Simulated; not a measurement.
# H4NSi: the cost of one run

Computed with an electronic-structure code through its Python package. Level of theory: PBE0/6-31G.

### 1 The system

Bond lengths: N1–Si2 1.811 Å, N1–H3 0.982 Å, Si2–H4 1.422 Å, Si2–H5 1.496 Å, Si2–H6 1.496 Å. Angles: N1–Si2–H4 108.8°, N1–Si2–H5 107.8°, N1–Si2–H6 110.6°, H4–Si2–H5 107.3°, H4–Si2–H6 112.2°, H5–Si2–H6 110.0°, Si2–N1–H3 103.6°.

The script holds or builds the structure itself.

### 2 The code

Contents of md_h4nsi.py:

```python
'''Molecular dynamics of one H4NSi molecule.'''

import warnings

import dft as az
from ase import Atoms
import numpy as np

warnings.simplefilter('ignore', az.DeckWarning)

atoms = Atoms(['N', 'Si', 'H', 'H', 'H', 'H'], positions=[
    (0.6011, -0.8801, 0.9439),
    (-0.2233, 0.3478, -0.1007),
    (0.8817, -1.5732, 0.3079),
    (-1.239, -0.2997, -0.8566),
    (0.7869, 0.8743, -1.0711),
    (-0.7654, 1.4669, 0.7305),
])
system = az.Crystal.molecule_from_ase(atoms)

model = (
    system.calculation()
    .basis(gaussian='6-31G')
    .functional('pbe0')
    .spin('collinear', total=1)
    .md('nvt_nose_hoover', timestep=0.25, steps=40, temperature=500, initial_velocities='maxwell_boltzmann', seed=82, thermostat_time=10)
)
frames = []
model.session().plan().execute(on_event=lambda e: frames.append(e['data']) if e['event'] == 'md_step' else None)
print('t (fs)   E_pot (eV)      E_kin (eV)   T (K)   d(0-1) (A)')
for f in frames[::1]:
    xyz = np.array(f['positions_ang'])
    print(f'{f["time_fs"]:6.2f} {f["lagrangian_ev"]:14.5f} {f["e_kin_ev"]:10.5f} {f["temperature_k"]:8.1f} {np.linalg.norm(xyz[0] - xyz[1]):9.4f}')
kept = np.array([f['conserved_ev'] for f in frames])
print(f'conserved energy moves by at most {1000 * np.ptp(kept):.3f} meV')
```

### 3 The calls as engine input

The engine receives this input:

```yaml
crystal:
  periodic: [false, false, false]
  atoms:
    - { symbol: "N", position_ang: [0.6011, -0.8801, 0.9439] }
    - { symbol: Si, position_ang: [-0.2233, 0.3478, -0.1007] }
    - { symbol: H, position_ang: [0.8817, -1.5732, 0.3079] }
    - { symbol: H, position_ang: [-1.239, -0.2997, -0.8566] }
    - { symbol: H, position_ang: [0.7869, 0.8743, -1.0711] }
    - { symbol: H, position_ang: [-0.7654, 1.4669, 0.7305] }
basis:
  gaussian:
    orbitals: "6-31G"
hamiltonian:
  xc: pbe0
magnetization:
  spin_polarized: true
  initial_magnetization: 1.0
md:
  timestep: 0.25
  n_steps: 40
  ensemble: nvt_nose_hoover
  temperature: 500.0
  nose_hoover:
    tau: 10.0
  initial_velocities: maxwell_boltzmann
  seed: 82
```

### 4 The run

Command:

```console
$ python md_h4nsi.py
```

**Question.** How long does this script take on 1 thread of AMD EPYC 9R45 (Zen 5), shared host, and how much memory does it need?

About 21 s, with a peak of 0.18 GiB.
